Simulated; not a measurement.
## Rock-salt PbTe: band gap by level of theory

No measured gap is used here.

```tsv
level (code)	value (eV)	cell (Å³/atom)
rVV10	___	35.89
r²SCAN-D4	1.06	34.45
HSE06-D3(BJ)	1.02	32.60
G0W0@HSE06	1.22	33.73
```

**Question.** Fill in the missing entries.

**Answer.** 
- rVV10, value (eV): 0.77

Computed values are for a static lattice. Levels without +SOC have no spin–orbit coupling; where heavier elements are present it shifts gaps, mostly down, and can invert bands.  G0W0@HSE06: filled d or f shells below the valence bands can shift G0W0 gaps through exchange with them, which wasn't tested here. G0W0@HSE06: GW on a hybrid start was not checked against another program. Values are at the level's own equilibrium cell; G0W0@HSE06 at the measured cell. Cutoffs and k meshes differ between the levels. The program's density-functional and Hartree–Fock values are scalar-relativistic unless marked +SOC, with PAW data made under PBE.
